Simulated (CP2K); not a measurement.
**MNDOD run of [C4H2]+ (SMILES C#C[C]=[CH+])**

What is the energy change on altering one bond length of [C4H2]+ at MNDOD? 

Program for the calculation: CP2K 2026.2.

7 further runs of the same task are left out: 7 that didn't finish.

## Step 1: The system as given

[C4H2]+ has 6 atoms, charge +1, and is taken as a doublet. SMILES: `C#C[C]=[CH+]`. The coordinates come from a GFN2-xTB relaxation.

Bond lengths: C1–C2 1.231 Å, C2–C3 1.334 Å, C3–C4 1.231 Å, C1–H5 1.065 Å, C4–H6 1.065 Å. Angles: C1–C2–C3 175.2°, C2–C3–C4 174.4°, C2–C1–H5 177.4°, C3–C4–H6 178.1°.

## Step 2: The energy at MNDOD

Input file gas.inp:

```
&GLOBAL
  PROJECT_NAME gas
  RUN_TYPE ENERGY
  PRINT_LEVEL MEDIUM
&END GLOBAL

&FORCE_EVAL
  METHOD QUICKSTEP
  &DFT
    CHARGE 1
    MULTIPLICITY 2
    UKS T
    &QS
      METHOD MNDOD
      EPS_DEFAULT 1.0E-10
      &SE
        &COULOMB
          CUTOFF [angstrom] 50
          RC_RANGE [angstrom] 0
        &END COULOMB
        &EXCHANGE
          CUTOFF [angstrom] 50
          RC_RANGE [angstrom] 0
        &END EXCHANGE
      &END SE
    &END QS
    &POISSON
      PERIODIC NONE
      POISSON_SOLVER ANALYTIC
    &END POISSON
    &SCF
      SCF_GUESS ATOMIC
      EPS_SCF 1.0E-07
      MAX_SCF 40
      &OT
        MINIMIZER CG
        PRECONDITIONER FULL_SINGLE_INVERSE
        LINESEARCH 3PNT
      &END OT
      &OUTER_SCF
        EPS_SCF 1.0E-07
        MAX_SCF 10
      &END OUTER_SCF
    &END SCF
    &PRINT
      &MOMENTS
        PERIODIC F
        REFERENCE COM
        MAX_MOMENT 1
      &END MOMENTS
      &MO_CUBES
        NLUMO 3
        NHOMO -1
        WRITE_CUBE F
      &END MO_CUBES
      &HIRSHFELD OFF
      &END HIRSHFELD
    &END PRINT
  &END DFT
  &SUBSYS
    &CELL
      ABC 21.7 17.2 17
      PERIODIC NONE
    &END CELL
    &COORD
      UNIT bohr
      C      3.4389425    -0.7358783    -0.6556783
      C      1.2082342    -0.1277644    -0.4012455
      C     -1.2165490     0.4011511     0.0409126
      C     -3.4415125     0.7467064     0.6242332
      H      5.3683340    -1.2901916    -0.7902457
      H     -5.3574492     1.0059768     1.1819859
    &END COORD
    &TOPOLOGY
      &CENTER_COORDINATES
      &END CENTER_COORDINATES
    &END TOPOLOGY
  &END SUBSYS
&END FORCE_EVAL
```

Run with:

```bash
OMP_NUM_THREADS=1 cp2k.psmp -i gas.inp > gas.out 2>&1
```

Output, cut to the lines that bear on the results:

```text
CP2K| version string:                                       CP2K version 2026.2
[...]
 GLOBAL| Method name                                                        CP2K
[...]
 GLOBAL| Run type                                                         ENERGY
[...]
                             - Atoms:                                          6
[...]
                             - Spherical basis functions:                     18
[...]
 Number of electrons:                                                          9
[...]
     1 OT CG       0.64E-01    0.0     0.23762958       -14.7740062732 -1.48E+01
[...]
    29 OT CG       0.42E+00    0.0     0.00000010       -19.3302483593 -1.77E-12
  *** SCF run converged in    29 steps ***
  Core-core repulsion energy [eV]:                            838.55175995117361
  Core Hamiltonian energy [eV]:                              -791.68040760225836
  Two-electron integral energy [eV]:                        -1145.74832099130913
  Electronic energy [eV]:                                   -1364.55456809791281
  Total energy [eV]:                                         -526.00280814673931
  Atomic reference energy [eV]:                               539.97565350549769
  Heat of formation [kcal/mol]:                               322.22149427292413
[...]
 SE_DIPOLE| Moment [Debye]         -0.00623915       0.23676340      -0.31029149
 SE_DIPOLE| Derivative [a.u.]       0.00000000       0.00000000       0.00000000
 *** WARNING in qs_scf_post_se.F:140 :: Printing of MO cube files not ***
 *** implemented for Semi-Empirical method.                           ***
 ENERGY| Total FORCE_EVAL ( QS ) energy [hartree]            -19.330248359272787
[...]
```

It took 3.3 s on 1 thread of Arm Neoverse V2, shared host.

## Step 3: The distorted shape at the same level

Input file job.inp:

```
&global
  project job
  run_type ENERGY
  print_level MEDIUM
&end global
&force_eval
  method QUICKSTEP
  &dft
    charge 1
    multiplicity 2
    uks T
    &qs
      method MNDOD
      eps_default 1.0E-10
      &se
        &coulomb
          cutoff [angstrom] 50
          rc_range [angstrom] 0
        &end coulomb
        &exchange
          cutoff [angstrom] 50
          rc_range [angstrom] 0
        &end exchange
      &end se
    &end qs
    &poisson
      periodic NONE
      poisson_solver ANALYTIC
    &end poisson
    &scf
      scf_guess ATOMIC
      eps_scf 1.0E-07
      max_scf 40
      &ot
        minimizer CG
        preconditioner FULL_SINGLE_INVERSE
        linesearch 3PNT
      &end ot
      &outer_scf
        eps_scf 1.0E-07
        max_scf 10
      &end outer_scf
    &end scf
    ! extra output
    &print
      &moments
        periodic F
        reference COM
        max_moment 1
      &end moments
      &mo_cubes
        nlumo 3
        nhomo -1
        write_cube F
      &end mo_cubes
      &hirshfeld OFF
      &end hirshfeld
    &end print
  &end dft
  &subsys
    ! vacuum box
    &cell
      abc 22.7 17.4 17.3
      periodic NONE
    &end cell
    &coord
      UNIT bohr
      C      5.3549396    -0.9951562    -1.2134479
      C      3.1242313    -0.3870424    -0.9590152
      C      0.6994481     0.1418731    -0.5168571
      C     -1.5255154     0.4874284     0.0664636
      H      7.2843311    -1.5494696    -1.3480153
      H     -5.3574492     1.0059768     1.1819859
    &end coord
    &topology
      &center_coordinates
      &end center_coordinates
    &end topology
  &end subsys
&end force_eval
```

Run with:

```bash
OMP_NUM_THREADS=1 cp2k.psmp -i job.inp > job.out 2>&1
```

Output, cut to the lines that bear on the results:

```text
CP2K| version string:                                       CP2K version 2026.2
[...]
 GLOBAL| Method name                                                        CP2K
[...]
 GLOBAL| Run type                                                         ENERGY
[...]
                             - Atoms:                                          6
[...]
                             - Spherical basis functions:                     18
[...]
 Number of electrons:                                                          9
[...]
     1 OT CG       0.64E-01    0.0     0.22974731       -14.8504970238 -1.49E+01
[...]
    33 OT CG       0.44E+00    0.0     0.00000010       -19.1232283099 -1.23E-12
  *** SCF run converged in    33 steps ***
  Core-core repulsion energy [eV]:                            808.99549052904968
  Core Hamiltonian energy [eV]:                              -783.17899857754060
  Two-electron integral energy [eV]:                        -1092.37199613489702
  Electronic energy [eV]:                                   -1329.36499664498911
  Total energy [eV]:                                         -520.36950611593943
  Atomic reference energy [eV]:                               539.97565350549769
  Heat of formation [kcal/mol]:                               452.12853549823058
[...]
 SE_DIPOLE| Moment [Debye]          1.97723909      -0.04516466      -0.86451641
 SE_DIPOLE| Derivative [a.u.]       0.00000000       0.00000000       0.00000000
 *** WARNING in qs_scf_post_se.F:140 :: Printing of MO cube files not ***
 *** implemented for Semi-Empirical method.                           ***
 ENERGY| Total FORCE_EVAL ( QS ) energy [hartree]            -19.123228309851719
[...]
```

Run time: 2.7 s. Hardware: 1 thread of Arm Neoverse V2, shared host.

## Step 4: Results

At MNDOD:

```
                                                         quantity           value
                                        first shape: total energy    -19.33025 Eh
                                   first shape: heat of formation  322.2 kcal/mol
                                    distorted shape: total energy    -19.12323 Eh
                               distorted shape: heat of formation  452.1 kcal/mol
energy change with the C4–H6 bond stretched from 1.065 to 2.130 Å        5.633 eV
```

What this shows: With the C4–H6 bond stretched from 1.065 to 2.130 Å the energy rises by 5.63 eV (544 kJ/mol). The first shape isn't relaxed at this level, so the change isn't measured from a minimum.
